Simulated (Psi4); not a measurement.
**NaF (SMILES [F][Na]): wB97M-V/cc-pVTZ**

Aim: the vertical ionisation energy of NaF at wB97M-V/cc-pVTZ, from 2 runs. 

The results are computed with Psi4 1.11.

1 further run of the same task is left out (it didn't finish).

## 1. The molecule

The species is NaF (2 atoms), meant as a singlet with charge 0. As SMILES, `[F][Na]`. The shape is that of a PBE0-D4/def2-TZVP optimisation.

Bond lengths: F1–Na2 1.922 Å.

## 2. A single-point energy at wB97M-V/cc-pVTZ

Contents of fna.dat:

```
memory 1600 MB

molecule system {
  0 1
  F     -0.804100     0.240100    -0.422400
  Na     0.833600    -0.300300     0.426500
  units angstrom
  symmetry c1
}

set reference rks
set puream true
set e_convergence 1e-09
set d_convergence 1e-08
set scf_type pk
set dft_radial_points 99
set dft_spherical_points 590

e = energy('wb97m-v/cc-pVTZ')
```

Launch:

```console
$ psi4 -i fna.dat -o fna.out -n 1
```

fna.out:

```text
[...]
  Running in c1 symmetry.
[...]
  Nuclear repulsion =   27.254943605581587
[...]
  Multiplicity = 1
[...]
  Nalpha       = 10
  Nbeta        = 10
[...]
    Number of basis functions: 64
[...]
   @RKS iter   1:  -262.02539751340083   -4.53870e-01   1.01333e-02 DIIS/ADIIS
[...]
   @RKS iter  10:  -262.17783794082766   -2.86491e-11   9.84977e-09 DIIS
[...]
    Orbital Energies [Eh]
    ---------------------
    Doubly Occupied:
       1A    -38.719578     2A    -24.694149     3A     -2.364984
       4A     -1.267918     5A     -1.267918     6A     -1.266972
       7A     -1.077956     8A     -0.348864     9A     -0.340841
      10A     -0.340841
[...]
  @RKS Final Energy:  -262.17783794082766
   => Energetics <=
    Nuclear Repulsion Energy =             27.2549436055815875
    One-Electron Energy =                -423.7923016175795397
    Two-Electron Energy =                 152.9343905598970821
    DFT Exchange-Correlation Energy =     -18.6617695487939450
    Empirical Dispersion Energy =           0.0000000000000000
    VV10 Nonlocal Energy =                  0.0868990600672143
    Total Energy =                       -262.1778379408276578
[...]
 Multipole Moments:
 ------------------------------------------------------------------------------------
     Multipole            Electronic (a.u.)      Nuclear  (a.u.)        Total (a.u.)
 ------------------------------------------------------------------------------------
 L = 1.  Multiply by 2.5417464519 to convert [e a0] to [Debye]
 Dipole X            :         -0.0000000           -0.0000000           -0.0000000
 Dipole Y            :          0.0000000            0.0000000            0.0000000
 Dipole Z            :          2.9379955            0.1794646            3.1174601
 Magnitude           :                                                    3.1174601
[...]
```

Run time: 26 s. Hardware: 1 thread of Intel Xeon Platinum 8375C at 2.90GHz (Ice Lake), shared host; peak memory 1.2 GiB.

## 3. The doublet cation

Contents of input.dat:

```
memory 1.6 GB

molecule {
  1 2
  F     -0.804100     0.240100    -0.422400
  Na     0.833600    -0.300300     0.426500
  symmetry c1
  no_reorient
  no_com
}

set globals {
  basis                cc-pVTZ
  reference            uks
  puream               true
  e_convergence        1e-09
  d_convergence        1e-08
  scf_type             pk
  dft_radial_points    99
  dft_spherical_points 590
  maxiter              200
}

result, w = energy("wb97m-v", return_wfn=True)
```

Launch:

```console
$ psi4 -i input.dat -o output.dat -n 1
```

output.dat:

```text
[...]
  Running in c1 symmetry.
[...]
  Nuclear repulsion =   27.254943605581591
[...]
  Multiplicity = 2
[...]
  Nalpha       = 10
  Nbeta        = 9
[...]
    Number of basis functions: 64
[...]
   @UKS iter   1:  -261.80083494997103   -2.29307e-01   1.82612e-03 ADIIS/DIIS
[...]
   @UKS iter   9:  -261.80457825277711   -7.95808e-13   5.23414e-09 DIIS
[...]
   @S^2 Observed:                7.516805289E-01
[...]
    Orbital Energies [Eh]
    ---------------------
    Alpha Occupied:
       1A    -38.993337     2A    -25.268138     3A     -2.635929
       4A     -1.639017     5A     -1.537821     6A     -1.537241
       7A     -1.531978     8A     -0.929104     9A     -0.860930
      10A     -0.853006
    Alpha Virtual:
      11A     -0.199253    12A     -0.125937    13A     -0.124183
      14A     -0.110170    15A     -0.051295    16A     -0.045148
      17A     -0.044477    18A     -0.036965    19A     -0.017621
      20A     -0.017463    21A     -0.009171    22A     -0.005528
      23A      0.017497    24A      0.102961    25A      0.104212
[...]
  @UKS Final Energy:  -261.80457825277711
   => Energetics <=
    Nuclear Repulsion Energy =             27.2549436055815910
    One-Electron Energy =                -416.0649492629426049
    Two-Electron Energy =                 145.4122739624587268
    DFT Exchange-Correlation Energy =     -18.4905471385325342
    Empirical Dispersion Energy =           0.0000000000000000
    VV10 Nonlocal Energy =                  0.0837005806576930
    Total Energy =                       -261.8045782527771053
[...]
 Multipole Moments:
 ------------------------------------------------------------------------------------
     Multipole            Electronic (a.u.)      Nuclear  (a.u.)        Total (a.u.)
 ------------------------------------------------------------------------------------
 L = 1.  Multiply by 2.5417464519 to convert [e a0] to [Debye]
 Dipole X            :         -2.2076214            3.6522737            1.4446523
 Dipole Y            :          1.6344408           -2.1588231           -0.5243823
 Dipole Z            :         -0.9434076            1.6816673            0.7382597
 Magnitude           :                                                    1.7049999
[...]
```

Wall time 27 s (1 thread of Intel Xeon Platinum 8375C at 2.90GHz (Ice Lake), shared host); peak memory 1.2 GiB.

## 4. Outcome

Level: wB97M-V/cc-pVTZ.

| quantity | value |
| --- | --- |
| singlet NaF: total energy | -262.17784 Eh |
| singlet NaF: dipole moment | 7.92 D |
| singlet NaF: HOMO energy | -9.27 eV |
| singlet NaF: LUMO energy | -0.91 eV |
| singlet NaF: HOMO–LUMO gap | 8.36 eV |
| doublet cation: total energy | -261.80458 Eh |
| doublet cation: HOMO energy (highest over α and β) | -22.22 eV |
| doublet cation: LUMO energy (lowest over α and β) | -11.29 eV |
| doublet cation: ⟨S²⟩ | 0.752 |
| vertical ionisation energy (to the doublet cation) | 10.157 eV |

What this shows: The vertical ionisation energy comes to 10.16 eV (234 kcal/mol). The negative HOMO energy of the first species, 9.27 eV, lies 0.88 eV below that difference.
